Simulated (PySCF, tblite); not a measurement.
# C5H8: protonation, NMR shifts, part 2 of 4

tblite 0.8.0 and PySCF 2.14.0. Atoms count from 0.

### Step 11. Single point (C5H9+, C/C=C/[CH+]C): wB97X-D3(BJ)/def2-TZVP

Geometry: PBE0-D3(BJ)/def2-SVP.

Job settings and geometry (Å):

```
{"job": {"kind": "sp", "xc": "wB97X", "basis": "def2-TZVP", "d3": "d3bj", "grid": 2}, "charge": 1, "multiplicity": 1}
C     -2.625752     0.699917     0.014499
C     -1.383079     0.003452    -0.280156
C     -0.140875     0.302592     0.256357
C      0.962086    -0.449088    -0.116393
C      2.322638    -0.255932     0.360989
H     -3.375372    -0.035298     0.367638
H     -2.523721     1.520300     0.734580
H     -1.437505    -0.832321    -0.992496
H     -0.031779     1.126215     0.969482
H      0.797762    -1.265151    -0.834715
H      2.439935     0.574684     1.066890
H      2.678333    -1.201763     0.816077
H      2.995384    -0.124305    -0.509113
H     -3.061506     1.071126    -0.934325
```

The log of the run:

```text
coarse grid: 11016 points
cycle   1  E = -195.8014970796  dE =  8.945e-01  |g| = 3.255e-01  |ddm| = 2.542e+00
cycle   2  E = -195.8281814631  dE = -2.668e-02  |g| = 1.902e-01  |ddm| = 6.156e-01
cycle   3  E = -195.8368358627  dE = -8.654e-03  |g| = 3.626e-02  |ddm| = 1.581e-01
cycle   4  E = -195.8372222718  dE = -3.864e-04  |g| = 8.619e-03  |ddm| = 9.450e-02
cycle   5  E = -195.8372445900  dE = -2.232e-05  |g| = 2.879e-03  |ddm| = 1.234e-02
cycle   6  E = -195.8372479050  dE = -3.315e-06  |g| = 6.668e-04  |ddm| = 6.009e-03
final grid: 104392 points
cycle   7  E = -195.8201414188  dE = -4.281e-05  |g| = 2.559e-03  |ddm| = 4.472e-02
cycle   8  E = -195.8201426217  dE = -1.203e-06  |g| = 1.382e-03  |ddm| = 4.661e-03
cycle   9  E = -195.8201430423  dE = -4.207e-07  |g| = 2.273e-04  |ddm| = 1.079e-03
cycle  10  E = -195.8201430576  dE = -1.531e-08  |g| = 7.957e-05  |ddm| = 4.118e-04
cycle  11  E = -195.8201430595  dE = -1.876e-09  |g| = 2.078e-05  |ddm| = 7.875e-05
converged SCF energy = -195.8201430595
```

Run time: 7.6 s. Hardware: 1 thread of Arm Neoverse V2, shared host; peak memory 0.69 GiB.

### Step 12. Relaxing the molecule with GFN2-xTB

This step treats C5H9+, `[CH2+]/C=C/CC`.

Job settings and geometry (Å):

```
{"job": {"kind": "relax", "xc": "GFN2-xTB", "basis": "xTB"}, "charge": 1, "multiplicity": 1}
C     -2.601900     0.532000     0.201500
C     -1.531600    -0.126700    -0.190600
C     -0.151400     0.185800     0.252200
C      0.922300    -0.473100    -0.152400
C      2.318900    -0.178200     0.289200
H     -3.624500     0.245800    -0.145300
H     -2.552000     1.410800     0.860900
H     -1.614600    -0.990300    -0.830400
H     -0.045600     1.049700     0.916300
H      0.780600    -1.350600    -0.795500
H      2.357800     0.691600     0.942700
H      2.779700    -1.037100     0.794900
H      2.945600     0.040900    -0.582800
H      0.723600    -1.099700     0.700700
```

The log of the run:

```text
step      E/eV     max force
  0    -400.95379    5.813
  1    -401.30682    2.835
  2    -401.48201    1.585
  3    -401.65463    1.136
  4    -401.71529    0.913
  5    -401.75839    0.545
  6    -401.78154    0.456
  7    -401.80422    0.496
  8    -401.82494    0.368
  9    -401.84343    0.347
 10    -401.86085    0.391
 11    -401.87507    0.303
 12    -401.88508    0.275
 13    -401.89252    0.279
 14    -401.89749    0.199
 15    -401.90116    0.195
 16    -401.90421    0.158
 17    -401.90674    0.140
 18    -401.90897    0.142
 19    -401.91114    0.132
 20    -401.91340    0.119
 21    -401.91552    0.127
 22    -401.91736    0.128
 23    -401.91912    0.120
 24    -401.92108    0.104
 25    -401.92337    0.125
 26    -401.92584    0.134
 27    -401.92809    0.121
 28    -401.93012    0.112
 29    -401.93222    0.110
 30    -401.93429    0.117
 31    -401.93623    0.132
 32    -401.93814    0.117
 33    -401.94011    0.147
 34    -401.94219    0.150
 35    -401.94409    0.108
 36    -401.94547    0.080
 37    -401.94649    0.071
 38    -401.94747    0.080
 39    -401.94847    0.081
 40    -401.94945    0.084
 41    -401.95039    0.080
 42    -401.95131    0.090
 43    -401.95213    0.084
 44    -401.95286    0.064
 45    -401.95344    0.056
 46    -401.95398    0.056
 47    -401.95459    0.065
 48    -401.95550    0.075
 49    -401.95638    0.066
 50    -401.95717    0.075
 51    -401.95798    0.078
 52    -401.95915    0.080
 53    -401.96048    0.107
 54    -401.96174    0.117
 55    -401.96267    0.079
 56    -401.96341    0.059
 57    -401.96392    0.072
 58    -401.96464    0.071
 59    -401.96504    0.059
 60    -401.96539    0.039
 61    -401.96568    0.041
 62    -401.96593    0.034
 63    -401.96610    0.026
 64    -401.96622    0.039
 65    -401.96635    0.029
 66    -401.96657    0.033
 67    -401.96676    0.037
 68    -401.96692    0.030
 69    -401.96703    0.026
 70    -401.96711    0.020
 71    -401.96717    0.023
 72    -401.96723    0.024
 73    -401.96728    0.022
 74    -401.96734    0.018
 75    -401.96741    0.018
 76    -401.96746    0.015
 77    -401.96750    0.014
 78    -401.96752    0.016
 79    -401.96756    0.019
 80    -401.96762    0.020
 81    -401.96768    0.019
 82    -401.96773    0.016
 83    -401.96776    0.015
 84    -401.96781    0.015
 85    -401.96787    0.016
 86    -401.96793    0.016
 87    -401.96798    0.016
 88    -401.96801    0.015
 89    -401.96803    0.012
 90    -401.96805    0.009
```

Step by step: (not every step is listed)

| step | energy from step 0 (eV) | largest force (eV/Å) |
| --- | --- | --- |
| 0 | 0.0000 | 5.8132 |
| 1 | -0.3530 | 2.8348 |
| 2 | -0.5282 | 1.5853 |
| 3 | -0.7008 | 1.1357 |
| 4 | -0.7615 | 0.9133 |
| 5 | -0.8046 | 0.5454 |
| 6 | -0.8277 | 0.4562 |
| 7 | -0.8504 | 0.4958 |
| 8 | -0.8712 | 0.3676 |
| 15 | -0.9474 | 0.1953 |
| 22 | -0.9636 | 0.1276 |
| 29 | -0.9784 | 0.1099 |
| 36 | -0.9917 | 0.0801 |
| 43 | -0.9983 | 0.0842 |
| 50 | -1.0034 | 0.0755 |
| 57 | -1.0101 | 0.0720 |
| 64 | -1.0124 | 0.0391 |
| 71 | -1.0134 | 0.0227 |
| 78 | -1.0137 | 0.0158 |
| 85 | -1.0141 | 0.0162 |
| 86 | -1.0141 | 0.0162 |
| 87 | -1.0142 | 0.0159 |
| 88 | -1.0142 | 0.0153 |
| 89 | -1.0142 | 0.0122 |
| 90 | -1.0143 | 0.0094 |

Distances of close pairs at the start and the end, largest changes first:

| bond | before (Å) | after (Å) | change (Å) |
| --- | --- | --- | --- |
| C2–C3 | 1.323 | 1.436 | +0.113 |
| C1–C2 | 1.483 | 1.402 | -0.081 |
| C0–C1 | 1.316 | 1.356 | +0.040 |
| C0–H5 | 1.117 | 1.079 | -0.038 |
| C3–H13 | 1.077 | 1.111 | +0.034 |
| C3–C4 | 1.494 | 1.518 | +0.024 |
| C0–H6 | 1.100 | 1.081 | -0.019 |
| C4–H11 | 1.098 | 1.086 | -0.012 |

The final coordinates are the input of the step that follows.

### Step 13. Vibrational analysis with GFN2-xTB

Job settings and geometry (Å):

```
{"job": {"kind": "ir", "xc": "GFN2-xTB", "basis": "xTB"}, "charge": 1, "multiplicity": 1}
C     -2.552894     0.659982     0.081401
C     -1.523978    -0.200688    -0.120078
C     -0.223920     0.103090     0.307901
C      0.916097    -0.748549     0.115350
C      2.286758    -0.120557     0.293785
H     -3.549946     0.437962    -0.267211
H     -2.412337     1.605075     0.586210
H     -1.696192    -1.136548    -0.638033
H     -0.071289     1.048337     0.823876
H      0.837337    -1.337199    -0.809262
H      2.359690     0.431201     1.227752
H      3.058531    -0.884254     0.284980
H      2.488218     0.569892    -0.522848
H      0.790920    -1.526954     0.897514
```

The log of the run:

```text
mode    cm-1     km/mol
  1      73.2      9.89
  2     129.0      2.30
  3     186.1      4.82
  4     204.1      4.61
  5     408.0     10.94
  6     467.8      2.05
  7     500.2     12.30
  8     550.6     54.10
  9     828.9     17.23
 10     912.6     14.53
 11     937.5      0.99
 12     961.5     18.63
 13     982.8     26.84
 14    1003.0     38.24
 15    1079.8      5.04
 16    1090.9     41.00
 17    1170.8     54.39
 18    1211.9     32.22
 19    1234.7      3.62
 20    1259.3    145.82
 21    1282.9     17.44
 22    1341.7     20.41
 23    1409.2     48.72
 24    1446.4     58.37
 25    1460.7     32.40
 26    1465.3     15.62
 27    1558.4    211.86
 28    2759.7     50.86
 29    2910.4     26.77
 30    3013.1      0.67
 31    3041.8      6.38
 32    3055.9      4.82
 33    3063.2      4.74
 34    3077.0      1.80
 35    3078.4     34.95
 36    3119.7     16.71
ZPE 312.684  H(298)-E 333.158  G(298)-E 234.810 kJ/mol  S 329.86 J/(mol K)
```

Which atoms move in the most intense modes:

| cm⁻¹ | km/mol | atoms |
| --- | --- | --- |
| 551 | 54.1 | H13 34 %, C3 21 %, H9 15 % |
| 1091 | 41.0 | H12 31 %, H13 21 %, C4 18 %, H10 11 % |
| 1171 | 54.4 | H9 44 %, C2 23 %, C3 11 % |
| 1259 | 145.8 | H9 44 %, H13 24 %, H7 15 % |
| 1409 | 48.7 | H10 33 %, H12 32 %, H11 18 %, C4 16 % |
| 1446 | 58.4 | C2 36 %, C3 13 % |
| 1558 | 211.9 | C1 51 %, C0 32 % |
| 2760 | 50.9 | H13 91 % |

### Step 14. Optimising the geometry at PBE0-D3(BJ)/def2-SVP

This step treats C5H9+, `[CH2+]/C=C/CC`.

The job, as its differences from that of step 13:

```diff
@@ -1,2 +1,2 @@
-{"job": {"kind": "ir", "xc": "GFN2-xTB", "basis": "xTB"}, "charge": 1, "multiplicity": 1}
+{"job": {"xc": "PBE0", "basis": "def2-SVP", "d3": "d3bj", "grid": 1, "kind": "geom"}, "charge": 1, "multiplicity": 1}
 C     -2.552894     0.659982     0.081401
```

The log of the run:

```text
step   0  E = -195.24244832  max force = 0.014321
step   1  E = -195.24435759  max force = 0.003209
step   2  E = -195.24450885  max force = 0.001067
step   3  E = -195.24462714  max force = 0.001658
step   4  E = -195.24466621  max force = 0.000979
step   5  E = -195.24467568  max force = 0.000196
optimisation converged
```

Wall time 20 s (1 thread of Arm Neoverse V2, shared host).

Relaxation path:

| step | energy from step 0 (eV) | largest force component (eV/Å) |
| --- | --- | --- |
| 0 | 0.0000 | 0.7364 |
| 1 | -0.0520 | 0.1650 |
| 2 | -0.0561 | 0.0549 |
| 3 | -0.0593 | 0.0853 |
| 4 | -0.0604 | 0.0503 |
| 5 | -0.0606 | 0.0101 |

Close pairs (by a distance rule), those that changed most:

| bond | before (Å) | after (Å) | change (Å) |
| --- | --- | --- | --- |
| C0–H5 | 1.079 | 1.095 | +0.016 |
| C0–H6 | 1.081 | 1.096 | +0.015 |
| C3–H13 | 1.111 | 1.125 | +0.015 |
| C2–H8 | 1.088 | 1.101 | +0.013 |
| C4–H10 | 1.087 | 1.100 | +0.012 |
| C4–H11 | 1.086 | 1.097 | +0.012 |
| C1–H7 | 1.083 | 1.095 | +0.011 |
| C2–C3 | 1.436 | 1.447 | +0.011 |

The next job starts from the end point, and lists it.

| at the end point | value |
| --- | --- |
| point group (found at 0.08 Å tolerance) | C1 |
| rotational constants (GHz, main isotopes) | 21.110, 2.175, 2.057 |

### Step 15. Harmonic vibrations (C5H9+, [CH2+]/C=C/CC): PBE0-D3(BJ)/def2-SVP

Job settings and geometry (Å):

```
{"job": {"xc": "PBE0", "basis": "def2-SVP", "d3": "d3bj", "grid": 2, "kind": "hessian"}, "charge": 1, "multiplicity": 1}
C     -2.548707     0.628468     0.053665
C     -1.508901    -0.218726    -0.205123
C     -0.247384     0.052197     0.348089
C      0.932327    -0.771445     0.194709
C      2.282479    -0.061140     0.225455
H     -3.543512     0.461062    -0.372933
H     -2.420229     1.509962     0.692229
H     -1.644195    -1.093090    -0.849536
H     -0.157937     0.945040     0.985997
H      0.822689    -1.495124    -0.628859
H      2.376134     0.604144     1.095894
H      3.089294    -0.803191     0.275294
H      2.423559     0.533270    -0.688303
H      0.843257    -1.395050     1.127189
```

The log of the run:

```text
coarse grid: 11016 points
cycle   1  E = -195.1917174749  dE =  5.655e-01  |g| = 2.829e-01  |ddm| = 3.587e+00
cycle   2  E = -195.1851697542  dE =  6.548e-03  |g| = 3.364e-01  |ddm| = 7.772e-01
cycle   3  E = -195.2145038705  dE = -2.933e-02  |g| = 4.353e-02  |ddm| = 3.368e-01
cycle   4  E = -195.2146429267  dE = -1.391e-04  |g| = 3.613e-02  |ddm| = 6.671e-02
cycle   5  E = -195.2150212801  dE = -3.784e-04  |g| = 5.084e-03  |ddm| = 3.755e-02
cycle   6  E = -195.2150286159  dE = -7.336e-06  |g| = 1.655e-03  |ddm| = 8.028e-03
final grid: 104392 points
cycle   7  E = -195.2447190068  dE = -2.503e-05  |g| = 6.406e-03  |ddm| = 3.156e-02
cycle   8  E = -195.2447181769  dE =  8.299e-07  |g| = 6.724e-03  |ddm| = 1.278e-02
cycle   9  E = -195.2447301758  dE = -1.200e-05  |g| = 1.050e-03  |ddm| = 6.840e-03
cycle  10  E = -195.2447304922  dE = -3.164e-07  |g| = 2.278e-04  |ddm| = 1.176e-03
cycle  11  E = -195.2447305056  dE = -1.347e-08  |g| = 8.333e-05  |ddm| = 2.688e-04
cycle  12  E = -195.2447305074  dE = -1.816e-09  |g| = 1.422e-05  |ddm| = 9.312e-05
cycle  13  E = -195.2447305075  dE = -5.923e-11  |g| = 2.870e-06  |ddm| = 2.157e-05
converged SCF energy = -195.2447305075

mode    cm-1
  1      94.6
  2     147.5
  3     196.2
  4     237.0
  5     394.3
  6     476.6
  7     563.6
  8     665.3
  9     856.2
 10     927.2
 11     993.7
 12    1012.8
 13    1053.6
 14    1071.5
 15    1109.4
 16    1145.7
 17    1235.3
 18    1272.2
 19    1297.2
 20    1316.5
 21    1336.9
 22    1398.3
 23    1410.7
 24    1462.7
 25    1472.7
 26    1537.2
 27    1660.7
 28    2887.1
 29    3080.5
 30    3119.2
 31    3160.8
 32    3167.6
 33    3182.4
 34    3198.4
 35    3215.2
 36    3284.3
ZPE 326.827  H(298)-E 346.480  G(298)-E 249.593 kJ/mol  S 324.96 J/(mol K)
```

It took 3.1 min on 1 thread of Arm Neoverse V2, shared host; peak memory 1.7 GiB.

Zero-point energy 326.83 kJ/mol (xTB gave 312.68).

### Step 16. Single point (C₅H₉+, [CH2+]/C=C/CC): wB97X-D3(BJ)/def2-TZVP

Geometry: PBE0-D3(BJ)/def2-SVP.

The job, as its differences from that of step 15:

```diff
@@ -1,2 +1,2 @@
-{"job": {"xc": "PBE0", "basis": "def2-SVP", "d3": "d3bj", "grid": 2, "kind": "hessian"}, "charge": 1, "multiplicity": 1}
+{"job": {"kind": "sp", "xc": "wB97X", "basis": "def2-TZVP", "d3": "d3bj", "grid": 2}, "charge": 1, "multiplicity": 1}
 C     -2.548707     0.628468     0.053665
```

The log of the run:

```text
coarse grid: 11016 points
cycle   1  E = -195.7756704623  dE =  8.601e-01  |g| = 3.380e-01  |ddm| = 2.498e+00
cycle   2  E = -195.8047314522  dE = -2.906e-02  |g| = 2.093e-01  |ddm| = 6.451e-01
cycle   3  E = -195.8149798657  dE = -1.025e-02  |g| = 4.746e-02  |ddm| = 1.718e-01
cycle   4  E = -195.8154988743  dE = -5.190e-04  |g| = 2.187e-02  |ddm| = 8.478e-02
cycle   5  E = -195.8156200791  dE = -1.212e-04  |g| = 3.575e-03  |ddm| = 2.222e-02
cycle   6  E = -195.8156250404  dE = -4.961e-06  |g| = 1.641e-03  |ddm| = 6.833e-03
final grid: 104392 points
cycle   7  E = -195.7986013365  dE = -4.402e-05  |g| = 2.964e-03  |ddm| = 4.411e-02
cycle   8  E = -195.7986028537  dE = -1.517e-06  |g| = 1.817e-03  |ddm| = 4.863e-03
cycle   9  E = -195.7986036050  dE = -7.513e-07  |g| = 2.703e-04  |ddm| = 1.324e-03
cycle  10  E = -195.7986036278  dE = -2.276e-08  |g| = 1.474e-04  |ddm| = 4.855e-04
cycle  11  E = -195.7986036339  dE = -6.141e-09  |g| = 3.445e-05  |ddm| = 1.323e-04
converged SCF energy = -195.7986036339
```

Run time: 7.5 s. Hardware: 1 thread of Arm Neoverse V2, shared host; peak memory 0.69 GiB.

### Step 17. Relaxing the molecule with GFN2-xTB

This step treats C5H9+, `C=CC[CH+]C`.

Job settings and geometry (Å):

```
{"job": {"kind": "relax", "xc": "GFN2-xTB", "basis": "xTB"}, "charge": 1, "multiplicity": 1}
C     -2.601900     0.532000     0.201500
C     -1.531600    -0.126700    -0.190600
C     -0.151400     0.185800     0.252200
C      0.922300    -0.473100    -0.152400
C      2.318900    -0.178200     0.289200
H     -3.624500     0.245800    -0.145300
H     -2.552000     1.410800     0.860900
H     -1.614600    -0.990300    -0.830400
H     -0.045600     1.049700     0.916300
H      0.780600    -1.350600    -0.795500
H      2.357800     0.691600     0.942700
H      2.779700    -1.037100     0.794900
H      2.945600     0.040900    -0.582800
H     -0.370100    -0.418600     1.081500
```

The log of the run:

```text
step      E/eV     max force
  0    -400.91501    5.158
  1    -401.21806    2.212
  2    -401.35200    1.282
  3    -401.47322    1.341
  4    -401.53492    1.279
  5    -401.58047    0.723
  6    -401.60500    0.407
  7    -401.62115    0.478
  8    -401.63873    0.448
  9    -401.65273    0.299
 10    -401.66422    0.249
 11    -401.67591    0.345
 12    -401.68578    0.361
 13    -401.69186    0.226
 14    -401.69584    0.175
 15    -401.69902    0.145
 16    -401.70178    0.147
 17    -401.70398    0.116
 18    -401.70588    0.103
 19    -401.70784    0.117
 20    -401.70974    0.121
 21    -401.71125    0.092
 22    -401.71236    0.076
 23    -401.71321    0.075
 24    -401.71393    0.069
 25    -401.71451    0.052
 26    -401.71491    0.056
 27    -401.71529    0.055
 28    -401.71579    0.067
 29    -401.71647    0.070
 30    -401.71718    0.062
 31    -401.71775    0.070
 32    -401.71818    0.069
 33    -401.71866    0.064
 34    -401.71931    0.081
 35    -401.72008    0.086
 36    -401.72083    0.090
 37    -401.72150    0.066
 38    -401.72216    0.058
 39    -401.72280    0.049
 40    -401.72334    0.070
 41    -401.72377    0.067
 42    -401.72413    0.046
 43    -401.72440    0.033
 44    -401.72454    0.022
 45    -401.72461    0.020
 46    -401.72468    0.020
 47    -401.72479    0.025
 48    -401.72492    0.031
 49    -401.72503    0.025
 50    -401.72511    0.020
 51    -401.72516    0.021
 52    -401.72523    0.024
 53    -401.72533    0.029
 54    -401.72545    0.037
 55    -401.72559    0.029
 56    -401.72578    0.042
 57    -401.72599    0.037
 58    -401.72619    0.033
 59    -401.72631    0.037
 60    -401.72643    0.035
 61    -401.72656    0.028
 62    -401.72668    0.026
 63    -401.72678    0.020
 64    -401.72685    0.021
 65    -401.72692    0.020
 66    -401.72699    0.018
 67    -401.72705    0.016
 68    -401.72708    0.014
 69    -401.72712    0.018
 70    -401.72717    0.018
 71    -401.72723    0.021
 72    -401.72731    0.023
 73    -401.72741    0.033
 74    -401.72758    0.039
 75    -401.72786    0.046
 76    -401.72817    0.051
 77    -401.72833    0.027
 78    -401.72843    0.030
 79    -401.72851    0.027
 80    -401.72864    0.026
 81    -401.72876    0.035
 82    -401.72890    0.031
 83    -401.72897    0.022
 84    -401.72903    0.021
 85    -401.72909    0.021
 86    -401.72914    0.019
 87    -401.72918    0.015
 88    -401.72920    0.013
 89    -401.72922    0.011
 90    -401.72923    0.010
```

Along the way: (not every step is listed)

| step | energy from step 0 (eV) | largest force (eV/Å) |
| --- | --- | --- |
| 0 | 0.0000 | 5.1581 |
| 1 | -0.3030 | 2.2118 |
| 2 | -0.4370 | 1.2821 |
| 3 | -0.5582 | 1.3408 |
| 4 | -0.6199 | 1.2787 |
| 5 | -0.6655 | 0.7230 |
| 6 | -0.6900 | 0.4071 |
| 7 | -0.7061 | 0.4782 |
| 8 | -0.7237 | 0.4478 |
| 15 | -0.7840 | 0.1454 |
| 22 | -0.7973 | 0.0759 |
| 29 | -0.8015 | 0.0701 |
| 36 | -0.8058 | 0.0899 |
| 43 | -0.8094 | 0.0331 |
| 50 | -0.8101 | 0.0205 |
| 57 | -0.8110 | 0.0365 |
| 64 | -0.8118 | 0.0208 |
| 71 | -0.8122 | 0.0215 |
| 78 | -0.8134 | 0.0296 |
| 85 | -0.8141 | 0.0206 |
| 86 | -0.8141 | 0.0188 |
| 87 | -0.8142 | 0.0146 |
| 88 | -0.8142 | 0.0130 |
| 89 | -0.8142 | 0.0110 |
| 90 | -0.8142 | 0.0101 |

Distances of close pairs at the start and the end, largest changes first:

| bond | before (Å) | after (Å) | change (Å) |
| --- | --- | --- | --- |
| C2–C3 | 1.323 | 1.428 | +0.105 |
| C2–H13 | 1.049 | 1.114 | +0.065 |
| C3–C4 | 1.494 | 1.435 | -0.059 |
| C0–H5 | 1.117 | 1.076 | -0.041 |
| C0–H6 | 1.100 | 1.078 | -0.022 |
| C1–C2 | 1.483 | 1.500 | +0.017 |
| C3–H9 | 1.097 | 1.088 | -0.009 |
| C0–C1 | 1.316 | 1.324 | +0.007 |

The end geometry stands in the next job.

### Step 18. Infrared spectrum with GFN2-xTB

Job settings and geometry (Å):

```
{"job": {"kind": "ir", "xc": "GFN2-xTB", "basis": "xTB"}, "charge": 1, "multiplicity": 1}
C     -2.579288     0.615953     0.075756
C     -1.555665    -0.198937    -0.124800
C     -0.231942     0.009420     0.549297
C      0.941798    -0.563000    -0.028110
C      2.283737    -0.127831     0.235604
H     -3.508930     0.486433    -0.451022
H     -2.528276     1.453829     0.752175
H     -1.630037    -1.046574    -0.789940
H     -0.093437     1.033151     0.916258
H      0.812980    -1.397672    -0.713543
H      2.363089     0.652092     0.989576
H      2.940548    -0.974447     0.465176
H      2.706109     0.241693    -0.711578
H     -0.307385    -0.602231     1.477220
```

The log of the run:

```text
mode    cm-1     km/mol
  1      78.2      2.22
  2     136.9      7.62
  3     185.0     21.96
  4     218.0     13.14
  5     399.3     28.62
  6     434.7      2.27
  7     526.9     28.32
  8     627.9     10.87
  9     737.8     48.15
 10     835.3    149.67
 11     895.6     17.34
 12     913.6     15.88
 13     938.2     25.78
 14     961.2     44.28
 15     997.4     35.31
 16    1104.3     13.91
 17    1175.0     13.37
 18    1201.7    109.73
 19    1209.0     25.27
 20    1247.6     83.06
 21    1275.2      4.99
 22    1281.4    346.46
 23    1342.3     44.45
 24    1369.3     90.31
 25    1394.5     16.06
 26    1473.7     96.72
 27    1657.8     32.73
 28    2733.5     55.54
 29    2878.1     54.92
 30    2943.6      9.38
 31    2955.6     64.61
 32    3011.2     16.18
 33    3054.6      2.62
 34    3086.8      3.90
 35    3105.6     11.30
 36    3140.8      7.21
ZPE 308.203  H(298)-E 328.742  G(298)-E 230.468 kJ/mol  S 329.61 J/(mol K)
```

Which atoms move in the most intense modes:

| cm⁻¹ | km/mol | atoms |
| --- | --- | --- |
| 835 | 149.7 | H13 36 %, H9 15 %, C2 14 % |
| 1202 | 109.7 | H8 44 %, C3 17 %, H9 14 %, C2 13 % |
| 1248 | 83.1 | H8 59 %, H13 29 % |
| 1281 | 346.5 | H11 44 %, H12 35 %, C4 10 % |
| 1369 | 90.3 | H5 25 %, H6 25 %, H11 12 %, C3 11 % |
| 1474 | 96.7 | C3 32 %, H10 16 %, C4 16 %, H11 12 % |
| 2734 | 55.5 | H13 93 % |
| 2956 | 64.6 | H11 81 %, H12 12 % |

(Part 2 of 4 ends here.)
